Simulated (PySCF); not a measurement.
# Mayer bond orders and bond lengths

Compound: C4H5F.
Atom-mapped SMILES: `[CH2:1]=[C:2]=[CH:3][CH2:4][F:5]` (hydrogens: H6, H7 on C1; H8 on C3; H9, H10 on C4)

Cartesian coordinates in Å at the GFN2-xTB level; atoms count from 1:
```xyz
10
C4H5F angstrom
C      2.0679    0.3905   -0.0761
C      0.8801   -0.1047   -0.1980
C     -0.3185   -0.5822   -0.3338
C     -1.5448    0.0825    0.2172
F     -2.2446   -0.7900    1.0222
H      2.4821    1.0630   -0.8102
H      2.7005    0.1409    0.7604
H     -0.4889   -1.5188   -0.8473
H     -2.2320    0.3714   -0.5880
H     -1.2928    0.9521    0.8312
```

Bond orders from the PBE0/pcSseg-1 density (PySCF). One conformer (not necessarily the lowest) at the GFN2-xTB geometry, without solvent, vibrations or thermal averaging.

Question: How far do the computed orders between heavy atoms stray from the drawn ones?

Answer: The largest departure is 0.138, at C2–C3 (drawn double, 1.862). Drawn single, order below 0.88: C4–F5 (0.878).

Question: Set the Mayer orders of the bonds between heavy atoms beside their lengths.

Answer: 
```tsv
bond	drawn as	length (Å)	Mayer order
C1–C2	double	1.293	2.079
C2–C3	double	1.297	1.862
C3–C4	single	1.500	1.059
C4–F5	single	1.378	0.878
```

Bonds between the same two heavy elements. C–C: lowest C3–C4 (1.059, 1.500 Å), highest C1–C2 (2.079, 1.293 Å).

Question: And the bonds to hydrogen?

Answer: C–H: 0.91 to 0.96 (5 bonds).

Question: Sum the orders of all bonds at each heavy atom with more than one neighbour and set the sums beside the valence in the SMILES.

Answer: C1 3.894 (drawn 4), C2 3.941 (drawn 4), C3 3.832 (drawn 4), C4 3.838 (drawn 4). Orders between atoms that aren't bonded are not in these sums.

Mayer orders depend on the basis set.

Timing: the PBE0/pcSseg-1 NMR shielding run behind this (10 atoms in its input) took 6.4 s on one thread of Arm Neoverse V1, with a peak memory of 0.54 GiB. The host was shared, so the time is rough.
